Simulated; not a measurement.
in.yaml

```yaml
crystal:
  periodic: [false, false, false]
  atoms:
    - {symbol: Si, position_ang: [0.000000, 0.000000, 0.000000]}
    - {symbol: H, position_ang: [0.000000, 0.000000, 2.453000]}
basis:
  gaussian: {orbitals: 6-31G}
total_charge: 1
magnetization: {spin_polarized: true, initial_magnetization: 0}
correlation: {method: ccsdt, electrons: all, diis_vectors: 2}
scf: {lower_state_search: full}
```

```sh
$ dft run in.yaml --threads 1 --pin off --events-out ev --progress --plain --max-ram 2393MiB
```

Output:

```
284 factors; integrals over basis functions are off by at most 7.7e-8 eV
mean field evaluation 1: about -7863.9055 eV, gradient 6.7e0 eV
mean field evaluation 2: about -7863.9053 eV, gradient 6.7e0 eV
mean field evaluation 4: about -7864.7279 eV, gradient 2.4e-1 eV
mean field evaluation 8: about -7864.7286 eV, gradient 9.8e-5 eV
mean field evaluation 16: about -7865.5542 eV, gradient 2.0e-2 eV
mean field evaluation 32: about -7864.6921 eV, gradient 1.8e0 eV
mean field evaluation 64: about -7865.5542 eV, gradient 1.3e-5 eV
mean field evaluation 96: about -7864.1815 eV, gradient 8.6e0 eV
mean field evaluation 128: about -7865.5542 eV, gradient 8.9e-7 eV
mean field evaluation 160: about -7865.2962 eV, gradient 1.4e0 eV
...
mean field -7865.55419580 eV, -289.0537852315 hartree, gradient 2.9e-6 eV, S^2 0.729756; 16 other end points of the search recorded, 0 dependent functions left out
determinant -7865.55419580 eV, -289.0537852315 hartree, with singles and doubles -7867.13584624 eV, -289.1119098130 hartree
determinant -7865.33488634 eV, -289.0457257577 hartree, with singles and doubles -7866.25949488 eV, -289.0797044946 hartree
determinant -7864.72858188 eV, -289.0234444796 hartree, with singles and doubles -7867.16337229 eV, -289.1129213767 hartree
determinant -7865.55419580 eV, -289.0537852315 hartree, with singles and doubles -7867.15574568 eV, -289.1126411039 hartree
determinant -7864.72858188 eV, -289.0234444796 hartree, with singles and doubles -7867.16208541 eV, -289.1128740848 hartree
reference -7865.55419580 eV, -289.0537852315 hartree; 7, 7 occupied and 8, 8 virtual orbitals, 284 factors
second order -0.67488334 eV of doubles, -0.00000000 eV of singles
...
cycle  23  -1.62934185 eV  change   -1.3e-5 eV  update   3.4e-6
cycle  24  -1.62935389 eV  change   -1.2e-5 eV  update   2.8e-6
cycle  25  -1.62936172 eV  change   -7.8e-6 eV  update   1.9e-6
cycle  26  -1.62936353 eV  change   -1.8e-6 eV  update   1.1e-6
cycle  27  -1.62936538 eV  change   -1.8e-6 eV  update   7.4e-7
cycle  28  -1.62936541 eV  change   -2.5e-8 eV  update   4.0e-7
cycle  29  -1.62936468 eV  change    7.3e-7 eV  update   3.3e-7
cycle  30  -1.62936370 eV  change    9.8e-7 eV  update   2.1e-7
cycle  31  -1.62936324 eV  change    4.6e-7 eV  update   1.7e-7
cycle  32  -1.62936305 eV  change    1.9e-7 eV  update   1.4e-7
Total energy: -7867.18355885 eV, -289.1136632193 hartree
```

The T1 diagnostic is 0.083.

Ran on 1 thread of Arm Neoverse V1, shared host: 2.4 s wall, 0.2 GiB peak host memory.
